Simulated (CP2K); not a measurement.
# SiH4 (SMILES [SiH4]) at Pade/SZV-MOLOPT-SR-GTH (core potential), part 2 of 2

CP2K 2026.2. Earlier steps stand in the parts before.

## 3. The distorted shape, same level

File mol.inp:

```
&FORCE_EVAL
 METHOD QS
 &DFT
  BASIS_SET_FILE_NAME BASIS_MOLOPT
  POTENTIAL_FILE_NAME GTH_POTENTIALS
  &QS
   METHOD GPW
   EPS_DEFAULT 1.0E-10
  &END QS
  &MGRID
   CUTOFF 400
   REL_CUTOFF 50
   NGRIDS 4
  &END MGRID
  &POISSON
   PERIODIC NONE
   POISSON_SOLVER MULTIPOLE
  &END POISSON
  &SCF
   SCF_GUESS ATOMIC
   EPS_SCF 1.0E-06
   MAX_SCF 40
   &OT
    MINIMIZER DIIS
    PRECONDITIONER FULL_ALL
   &END OT
   &OUTER_SCF
    EPS_SCF 1.0E-06
    MAX_SCF 10
   &END OUTER_SCF
  &END SCF
  &XC
   &XC_FUNCTIONAL PADE
   &END XC_FUNCTIONAL
  &END XC
  &PRINT
   &MOMENTS
    PERIODIC F
    REFERENCE COM
    MAX_MOMENT 1
   &END MOMENTS
   &MO_CUBES
    NLUMO 1
    NHOMO -1
    WRITE_CUBE F
   &END MO_CUBES
   &HIRSHFELD OFF
   &END HIRSHFELD
  &END PRINT
 &END DFT
 &SUBSYS
  &CELL
   ABC 9.3 10.2 9.2
   PERIODIC NONE
  &END CELL
  &COORD
   UNIT bohr
   Si    -0.7082429    -2.0919249     0.3990572
   H      1.1202561    -3.3928124     2.0828032
   H     -3.2234684    -2.0070762     1.6389066
   H     -0.9068531    -3.4908892    -2.0245165
   H      0.8853367     2.6150030    -0.4992656
  &END COORD
  &TOPOLOGY
   &CENTER_COORDINATES
   &END CENTER_COORDINATES
  &END TOPOLOGY
  &KIND Si
   BASIS_SET SZV-MOLOPT-SR-GTH-q4
   POTENTIAL GTH-PADE-q4
  &END KIND
  &KIND H
   BASIS_SET SZV-MOLOPT-SR-GTH-q1
   POTENTIAL GTH-PADE-q1
  &END KIND
 &END SUBSYS
&END FORCE_EVAL

&GLOBAL
 PROJECT_NAME mol
 RUN_TYPE ENERGY
 PRINT_LEVEL MEDIUM
&END GLOBAL
```

Run with:

```
$ OMP_NUM_THREADS=1 cp2k.psmp -i mol.inp -o mol.out
```

The program printed:

```text
CP2K| version string:                                       CP2K version 2026.2
 CP2K| Input file name                                                   mol.inp

 GLOBAL| Basis set file name                                        BASIS_MOLOPT
 GLOBAL| Potential file name                                      GTH_POTENTIALS
 GLOBAL| Coordinate file name                                      __STD_INPUT__
 GLOBAL| Method name                                                        CP2K
 GLOBAL| Project name                                                        mol
 GLOBAL| Run type                                                         ENERGY
 GLOBAL| FFT library                                                       FFTW3
 GLOBAL| Diagonalization library                                       ScaLAPACK
 GLOBAL| Global print level                                               MEDIUM
 GLOBAL| Total number of message passing processes                             1
 GLOBAL| Number of threads for this process                                    1
 GLOBAL| CPU model name                                                  UNKNOWN

 CELL| Volume [angstrom^3]:                                           872.712000
 CELL| Vector a [angstrom]:       9.300     0.000     0.000   |a| =     9.300000
 CELL| Vector b [angstrom]:       0.000    10.200     0.000   |b| =    10.200000
 CELL| Vector c [angstrom]:       0.000     0.000     9.200   |c| =     9.200000
 CELL| Angle (b,c), alpha [degree]:                                    90.000000
 CELL| Angle (a,c), beta  [degree]:                                    90.000000
 CELL| Angle (a,b), gamma [degree]:                                    90.000000
 CELL| Numerically orthorhombic:                                             YES
 CELL| Periodicity                                                          NONE

 GENERATE|  Preliminary Number of Bonds generated:                             0
 GENERATE|  Achieved consistency in connectivity generation.

 PW_GRID| Information for grid number                                          1
 PW_GRID| Cutoff [a.u.]                                                     30.6
 PW_GRID| spherical cutoff:                                                   NO
 PW_GRID|   Bounds   1              0      49                Points:          50
 PW_GRID|   Bounds   2              0      49                Points:          50
 PW_GRID|   Bounds   3              0      49                Points:          50
 PW_GRID| Volume element (a.u.^3)  0.4711E-01     Volume (a.u.^3)      5889.3526
 PW_GRID| Grid span                                                    HALFSPACE

 DFT| Spin restricted Kohn-Sham (RKS) calculation                            RKS
 DFT| Multiplicity                                                             1
 DFT| Number of spin states                                                    1
 DFT| Charge                                                                   0
 DFT| Self-interaction correction (SIC)                                       NO
 DFT| Cutoffs: density                                              1.000000E-10
 DFT|          gradient                                             1.000000E-10
 DFT|          tau                                                  1.000000E-10
 DFT|          cutoff_smoothing_range                               0.000000E+00
 DFT| XC density smoothing                                                  NONE
 DFT| XC derivatives                                                          PW

 FUNCTIONAL| PADE:

 QS| Method:                                                                 GPW
 QS| Density plane wave grid type                        NON-SPHERICAL FULLSPACE
 QS| Number of grid levels:                                                    4
 QS| Density cutoff [a.u.]:                                                200.0
 QS| Multi grid cutoff [a.u.]: 1) grid level                               200.0
 QS|                           2) grid level                                66.7
 QS|                           3) grid level                                22.2
 QS|                           4) grid level                                 7.4
 QS| Grid level progression factor:                                          3.0
 QS| Relative density cutoff [a.u.]:                                        25.0
 QS| Interaction thresholds: eps_pgf_orb:                                1.0E-05
 QS|                         eps_filter_matrix:                          0.0E+00
 QS|                         eps_core_charge:                            1.0E-12
 QS|                         eps_rho_gspace:                             1.0E-10
 QS|                         eps_rho_rspace:                             1.0E-10
 QS|                         eps_gvg_rspace:                             1.0E-05
 QS|                         eps_ppl:                                    1.0E-02
 QS|                         eps_ppnl:                                   1.0E-07

 ATOMIC KIND INFORMATION

  1. Atomic kind: Si                                    Number of atoms:       1

     Orbital Basis Set                                      SZV-MOLOPT-SR-GTH-q4

       Number of orbital shell sets:                                           1
       Number of orbital shells:                                               2
       Number of primitive Cartesian functions:                                4
       Number of Cartesian basis functions:                                    4
       Number of spherical basis functions:                                    4
       Norm type:                                                              2

       Atomic covalent radius [Angstrom]:                                  1.110

       Atomic van der Waals radius [Angstrom]:                             2.100

     GTH Potential information for                                   GTH-PADE-q4
       Gaussian exponent of the core charge distribution:               2.582645
       Electronic configuration (s p d ...):                               2   2

  2. Atomic kind: H                                     Number of atoms:       4

     Orbital Basis Set                                      SZV-MOLOPT-SR-GTH-q1

       Number of orbital shell sets:                                           1
       Number of orbital shells:                                               1
       Number of primitive Cartesian functions:                                5
       Number of Cartesian basis functions:                                    1
       Number of spherical basis functions:                                    1
       Norm type:                                                              2

       Atomic covalent radius [Angstrom]:                                  0.320

       Atomic van der Waals radius [Angstrom]:                             1.090

     GTH Potential information for                                   GTH-PADE-q1
       Gaussian exponent of the core charge distribution:              12.500000
       Electronic configuration (s p d ...):                                   1

 MOLECULE KIND INFORMATION

 All atoms are their own molecule, skipping detailed information

 TOTAL NUMBERS AND MAXIMUM NUMBERS

  Total number of            - Atomic kinds:                                   2
                             - Atoms:                                          5
                             - Shell sets:                                     5
                             - Shells:                                         6
                             - Primitive Cartesian functions:                 24
                             - Cartesian basis functions:                      8
                             - Spherical basis functions:                      8

  Maximum angular momentum of- Orbital basis functions:                        1
                             - Local part of the GTH pseudopotential:          2
                             - Non-local part of the GTH pseudopotential:      2

 MODULE QUICKSTEP: ATOMIC COORDINATES IN ANGSTROM

   Atom Kind Element         X             Y             Z       Z(eff)     Mass
      1    1 Si   14      4.831700      4.224751      4.795750   4.0000  28.0855
      2    2 H     1      5.799300      3.536351      5.686750   1.0000   1.0079
      3    2 H     1      3.500700      4.269651      5.451850   1.0000   1.0079
      4    2 H     1      4.726600      3.484451      3.513250   1.0000   1.0079
      5    2 H     1      5.674986      6.715549      4.320378   1.0000   1.0079

 SCF PARAMETERS         Density guess:                                    ATOMIC
                        --------------------------------------------------------
                        max_scf:                                              40
                        max_scf_history:                                       0
                        max_diis:                                              4
                        --------------------------------------------------------
                        eps_scf:                                        1.00E-06
                        eps_scf_history:                                0.00E+00
                        eps_diis:                                       0.00E+00
                        eps_eigval:                                     1.00E-05
                        --------------------------------------------------------
                        level_shift [a.u.]:                             0.000000
                        --------------------------------------------------------
                        Outer loop SCF in use
                        No variables optimised in outer loop
                        eps_scf                                         1.00E-06
                        max_scf                                               10
                        No outer loop optimization
                        step_size                                       5.00E-01

 PW_GRID| Information for grid number                                          2
 PW_GRID| Cutoff [a.u.]                                                    200.0
 PW_GRID| spherical cutoff:                                                   NO
 PW_GRID|   Bounds   1            -60      59                Points:         120
 PW_GRID|   Bounds   2            -62      62                Points:         125
 PW_GRID|   Bounds   3            -60      59                Points:         120
 PW_GRID| Volume element (a.u.^3)  0.3272E-02     Volume (a.u.^3)      5889.3526
 PW_GRID| Grid span                                                    FULLSPACE
 [... coarser grids ...]

 POISSON| Solver                                             MULTIPOLE (Bloechl)
 POISSON| Periodicity                                                       NONE

 Extrapolation method: initial_guess

 Atomic guess: The first density matrix is obtained in terms of atomic orbitals
               and electronic configurations assigned to each atomic kind

 [... atomic calculations of the guess ...]

 Re-scaling the density matrix to get the right number of electrons
                  # Electrons              Trace(P)               Scaling factor
                            8                 8.000                        1.000

 Number of electrons:                                                          8
 Number of occupied orbitals:                                                  4
 Number of molecular orbitals:                                                 4

 Number of orbital functions:                                                  8
 Number of independent orbital functions:                                      8

 SCF WAVEFUNCTION OPTIMIZATION

  ----------------------------------- OT ---------------------------------------
  Minimizer      : DIIS                : direct inversion
                                         in the iterative subspace
                                         using   7 DIIS vectors
                                         safer DIIS on
  Preconditioner : FULL_ALL            : diagonalization, state selective
  Precond_solver : DEFAULT
  stepsize       :    0.15000000                  energy_gap     :    0.08000000
  eps_taylor     :   0.10000E-15                  max_taylor     :             4
  ----------------------------------- OT ---------------------------------------

  Step     Update method      Time    Convergence         Total energy    Change
  ------------------------------------------------------------------------------
  Decoupling Energy:                                               0.0004246580
     1 OT DIIS     0.15E+00    0.3     0.33732834        -5.7393036960 -5.74E+00
  Decoupling Energy:                                               0.0002889569
     2 OT DIIS     0.15E+00    0.3     0.17049364        -5.9987853103 -2.59E-01
  Decoupling Energy:                                               0.0007641652
     3 OT DIIS     0.15E+00    0.3     0.27544163        -5.9747521909  2.40E-02
  Decoupling Energy:                                               0.0000027230
     4 OT DIIS     0.15E+00    0.3     0.03179212        -6.0311005927 -5.63E-02
  Decoupling Energy:                                              -0.0000006442
     5 OT DIIS     0.15E+00    0.3     0.00935251        -6.0330502856 -1.95E-03
  Decoupling Energy:                                               0.0000001826
     6 OT DIIS     0.15E+00    0.3     0.00375779        -6.0331967819 -1.46E-04
  Decoupling Energy:                                              -0.0000004591
     7 OT DIIS     0.15E+00    0.3     0.00061958        -6.0332113779 -1.46E-05
  Decoupling Energy:                                              -0.0000003911
     8 OT DIIS     0.15E+00    0.3     0.00015257        -6.0332120948 -7.17E-07
  Decoupling Energy:                                              -0.0000003939
     9 OT DIIS     0.15E+00    0.3     0.00002666        -6.0332121280 -3.32E-08
  Decoupling Energy:                                              -0.0000003929
    10 OT DIIS     0.15E+00    0.3     0.00000350        -6.0332121298 -1.80E-09
  Decoupling Energy:                                              -0.0000003929
    11 OT DIIS     0.15E+00    0.3     0.00000106        -6.0332121299 -3.39E-11
  Decoupling Energy:                                              -0.0000003928
    12 OT DIIS     0.15E+00    0.3     0.00000032        -6.0332121299 -2.90E-12

  *** SCF run converged in    12 steps ***

  Electronic density on regular grids:         -7.9999999999        0.0000000001
  Core density on regular grids:                7.9999999990       -0.0000000010
  Total charge density on r-space grids:       -0.0000000009
  Total charge density g-space grids:          -0.0000000009

  Overlap energy of the core charge distribution:               0.00000002760897
  Self energy of the core charge distribution:                -15.89988826361859
  Core Hamiltonian energy:                                      4.14573343345386
  Hartree energy:                                               8.12247754175892
  Exchange-correlation energy:                                 -2.40153486906084

  Total energy:                                                -6.03321212985768

  outer SCF iter =    1 RMS gradient =   0.32E-06 energy =         -6.0332121299
  outer SCF loop converged in   1 iterations or   12 steps

 !-----------------------------------------------------------------------------!
                     Mulliken Population Analysis

 #  Atom  Element  Kind  Atomic population                           Net charge
       1     Si       1          4.337425                             -0.337425
       2     H        2          0.922815                              0.077185
       3     H        2          0.922320                              0.077680
       4     H        2          0.922705                              0.077295
       5     H        2          0.894734                              0.105266
 # Total charge                              8.000000                  0.000000

 !-----------------------------------------------------------------------------!

 ELECTRIC/MAGNETIC MOMENTS
  Reference Point [Bohr]              9.15281664      8.04927262      9.05015413
  Charges
    Electronic=     -8.00000000    Core=     8.00000000    Total=     0.00000000
  Dipoles are based on the traditional operator.
  Dipole moment [Debye]
    X=  0.1330998E+00 Y=  0.4021792E+00 Z= -0.7600806E-01  Total=      0.4303962

  Eigenvalues of the occupied subspace spin            1
 ---------------------------------------------
      -0.46895452     -0.29684498     -0.29676316     -0.18871880
 Fermi Energy [eV] :   -5.135300

  Using OT eigensolver for additional unoccupied orbitals spin            1
  Lowest Eigenvalues of the unoccupied subspace spin            1
 -----------------------------------------------------
 OT| Eigensolver reached convergence in 19 iterations
      -0.06444441

 HOMO - LUMO gap [eV] :    3.381678

 ENERGY| Total FORCE_EVAL ( QS ) energy [hartree]             -6.033212129857679

 MEMORY| Estimated peak process memory [MiB]                                 710

 -------------------------------------------------------------------------------
 ----                             MULTIGRID INFO                            ----
 -------------------------------------------------------------------------------
 count for grid        1:            348          cutoff [a.u.]          200.00
 count for grid        2:            286          cutoff [a.u.]           66.67
 count for grid        3:            321          cutoff [a.u.]           22.22
 count for grid        4:             75          cutoff [a.u.]            7.41
 total gridlevel count  :           1030

 -------------------------------------------------------------------------------
 -                                                                             -
 -                                T I M I N G                                  -
 -                                                                             -
 -------------------------------------------------------------------------------
 SUBROUTINE                       CALLS  ASD         SELF TIME        TOTAL TIME
                                MAXIMUM       AVERAGE  MAXIMUM  AVERAGE  MAXIMUM
 CP2K                                 1  1.0    0.042    0.042    4.817    4.817
 qs_energies                          1  2.0    0.000    0.000    4.417    4.417
 scf_env_do_scf                       1  3.0    0.000    0.000    4.028    4.028
 scf_env_do_scf_inner_loop           12  4.0    0.001    0.001    3.759    3.759
 fft_wrap_pw1pw2                    126  9.2    0.002    0.002    2.853    2.853
 fft_wrap_pw1pw2_200                 51  9.9    0.040    0.040    2.633    2.633
 qs_ks_update_qs_env                 13  5.0    0.000    0.000    2.433    2.433
 rebuild_ks_matrix                   12  6.0    0.000    0.000    2.432    2.432
 qs_ks_build_kohn_sham_matrix        12  7.0    0.001    0.001    2.432    2.432
 qs_rho_update_rho_low               13  5.0    0.000    0.000    1.684    1.684
 calculate_rho_elec                  13  6.0    0.073    0.073    1.684    1.684
 fft3d_s                            127 11.1    1.620    1.620    1.628    1.628
 density_rs2pw                       13  7.0    0.001    0.001    1.528    1.528
 sum_up_and_integrate                12  8.0    0.000    0.000    0.980    0.980
 integrate_v_rspace                  12  9.0    0.000    0.000    0.961    0.961
 -------------------------------------------------------------------------------

 -------------------------------------------------------------------------------
```

It took 5.1 s on 1 thread of Arm Neoverse V1, shared host; peak memory 0.69 GiB.

## 4. Results

What follows sums up all 2 parts.

Level: Pade/SZV-MOLOPT-SR-GTH (core potential).

| quantity | value |
| --- | --- |
| first shape: total energy | -6.18683 Eh |
| first shape: dipole moment | 0.00 D |
| first shape: HOMO energy | -8.30 eV |
| first shape: LUMO energy | 6.23 eV |
| first shape: HOMO–LUMO gap | 14.53 eV |
| distorted shape: total energy | -6.03321 Eh |
| distorted shape: dipole moment | 0.43 D |
| distorted shape: HOMO energy | -5.14 eV |
| distorted shape: LUMO energy | -1.75 eV |
| distorted shape: HOMO–LUMO gap | 3.38 eV |
| energy change with the Si1–H5 bond stretched from 1.485 to 2.672 Å | 4.180 eV |

In words: One bond (distorted shape) is far stretched, which a spin-restricted single reference describes badly; a broken-symmetry solution may lie lower. With the Si1–H5 bond stretched from 1.485 to 2.672 Å the energy rises by 4.18 eV (96 kcal/mol). The first shape isn't relaxed at this level, so the change isn't measured from a minimum. A restricted reference can't describe the breaking bond well at this length. The minimal basis adds a large error of its own.
